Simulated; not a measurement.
Mulliken charges of CH3NOS, SMILES `N=C(O)S` from r2SCAN/def2-TZVPP (PBE0-D4/def2-TZVP geometry).

```json
{"atom": "N1", "x (Å)": "-0.996", "y (Å)": "-0.422", "z (Å)": "0.418", "charge (e)": "-0.350"}
{"atom": "C2", "x (Å)": "0.177", "y (Å)": "-0.032", "z (Å)": "0.177", "charge (e)": "0.245"}
{"atom": "O3", "x (Å)": "1.139", "y (Å)": "-0.115", "z (Å)": "1.106", "charge (e)": "-0.286"}
{"atom": "S4", "x (Å)": "0.893", "y (Å)": "0.675", "z (Å)": "-1.279", "charge (e)": "-0.083"}
{"atom": "H5", "x (Å)": "-1.633", "y (Å)": "-0.309", "z (Å)": "-0.359", "charge (e)": "0.151"}
{"atom": "H6", "x (Å)": "0.720", "y (Å)": "-0.504", "z (Å)": "1.888", "charge (e)": "0.233"}
{"atom": "H7", "x (Å)": "-0.238", "y (Å)": "0.638", "z (Å)": "-1.996", "charge (e)": "0.091"}
```

Question: By hand: the dipole of these point charges (1 e Å = 4.8032 D).

Answer: Σ q r = (-0.108, 0.011, -0.109) e Å, of length 0.154 e Å = 0.74 D.

Question: How does the dipole of the full density compare? (Estimate.)

Answer: Computed: (-0.150, 0.019, -0.161) e Å, 1.06 D; the point charges give 0.70 times that, at 2° from its direction.

Point charges leave out the atoms' own dipoles, such as those of lone pairs, and Mulliken's split depends on the basis, so the two needn't agree.

Wall-clock times of runs on this molecule (7 atoms): PBE0-D4/def2-TZVPP single point, 2.5 s; PBE0-D4/def2-TZVP relaxation, 21 s; PBE0-D4/def2-TZVP vibrational analysis, 88 s. They ran on 2 threads of AMD EPYC 7R43. The hosts were shared, so the times are rough. The program was a development build.
